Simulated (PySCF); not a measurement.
**S2F2 (Thio-thionyl fluoride): B2PLYP/STO-3G**

What is the vertical ionisation energy of S2F2 (Thio-thionyl fluoride) at B2PLYP/STO-3G? Input form: a Python script.

The results are computed with PySCF 2.14.0.

8 further runs of the same task are left out: 8 set aside as unsound or not needed.

### Step 1. The molecule

S2F2 has 4 atoms, charge 0, and is taken as a singlet. SMILES: `FS(F)=S`. Geometry: relaxed at GFN2-xTB.

Bond lengths: F1–S2 1.681 Å, S2–F3 1.682 Å, S2–S4 1.873 Å. Angles: F1–S2–F3 90.0°, F1–S2–S4 108.4°, F3–S2–S4 108.4°.

### Step 2. The energy at B2PLYP/STO-3G

mol.xyz reads:

```xyz
4

F      0.766610     0.341640     1.237090
S     -0.514710    -0.073220     0.231030
F      0.333030    -1.428520    -0.291570
S     -0.584940     1.160090    -1.176550
```

run.py reads:

```python
from pyscf import gto, dft, mp

system = gto.Mole()
system.atom = 'mol.xyz'
system.charge = 0
system.verbose = 3
system.basis = 'sto-3g'
system.max_memory = 1860
system.build()

mf = dft.RKS(system, xc='0.53*HF + 0.47*B88, 0.73*LYP')
mf.conv_tol = 1e-10
mf.grids.level = 5
mf.kernel()
if not mf.converged:
    mf = mf.newton().run(mf.mo_coeff, mf.mo_occ)

pt = mp.MP2(mf, frozen=12).run()
energy = mf.e_tot + 0.27 * pt.e_corr
print('PT2 part  %.8f' % (0.27 * pt.e_corr))
print('E(%s) = %.9f' % ('B2PLYP', energy))
```

Started as:

```console
$ OMP_NUM_THREADS=1 python run.py
```

What it wrote:

```text
converged SCF energy = -983.614458957421
E(RMP2) = -983.7746001876  E_corr = -0.160141230178278
E(SCS-RMP2) = -983.783835273236  E_corr = -0.169376315814902
PT2 part  -0.04323813
E(B2PLYP) = -983.657697090
```

It took 4.5 s on 1 thread of Arm Neoverse V1, shared host; peak memory 0.23 GiB.

### Step 3. The doublet cation at the same level

run.py reads:

```python
from pyscf import gto, dft, mp

mol = gto.M(
    atom='F 0.766610 0.341640 1.237090; S -0.514710 -0.073220 0.231030; F 0.333030 -1.428520 -0.291570; S -0.584940 1.160090 -1.176550',
    spin=1,
    charge=1,
    verbose=3,
    basis='sto-3g',
    max_memory=1860,
)

mf = dft.UKS(mol, xc='0.53*HF + 0.47*B88, 0.73*LYP')
mf.conv_tol = 1e-10
mf.grids.level = 5
mf.kernel()
if not mf.converged:
    mf = mf.newton().run(mf.mo_coeff, mf.mo_occ)

pt = mp.MP2(mf, frozen=12).run()
energy = mf.e_tot + 0.27 * pt.e_corr
print('PT2 part  %.8f' % (0.27 * pt.e_corr))
print('Final energy', energy)
```

Started as:

```console
$ OMP_NUM_THREADS=1 python run.py
```

What it wrote:

```text
converged SCF energy = -983.404936313279  <S^2> = 0.75730895  2S+1 = 2.0072956
E(UMP2) = -983.551599188317  E_corr = -0.146662875037794
E(SCS-UMP2) = -983.562128193299  E_corr = -0.157191880020112
PT2 part  -0.03959898
Final energy -983.4445352895392
```

Run time: 12 s. Hardware: 1 thread of Arm Neoverse V1, shared host; peak memory 0.24 GiB.

### Step 4. What came out

At B2PLYP/STO-3G, 12 core orbitals frozen:

```
                                                                quantity          value
                                              singlet S2F2: total energy  -983.65770 Eh
                                  singlet S2F2: dipole moment (SCF part)         1.73 D
                         singlet S2F2: HOMO energy (SCF part's orbitals)       -3.98 eV
                         singlet S2F2: LUMO energy (SCF part's orbitals)        4.02 eV
                       singlet S2F2: HOMO–LUMO gap (SCF part's orbitals)        8.00 eV
                                            doublet cation: total energy  -983.44454 Eh
doublet cation: HOMO energy (SCF part's orbitals) (highest over α and β)      -13.85 eV
 doublet cation: LUMO energy (SCF part's orbitals) (lowest over α and β)       -7.45 eV
                                                    doublet cation: ⟨S²⟩          0.757
                      vertical ionisation energy (to the doublet cation)       5.800 eV
```

In words: The vertical ionisation energy comes to 5.80 eV (134 kcal/mol). −ε(HOMO) before ionisation, 3.98 eV, is 1.82 eV below this ionisation energy. In a minimal basis such a difference can be off by several eV, whatever the method. Mulliken charges (singlet S2F2) run from -0.21 on S4 to +0.54 on S2; they depend strongly on the basis.
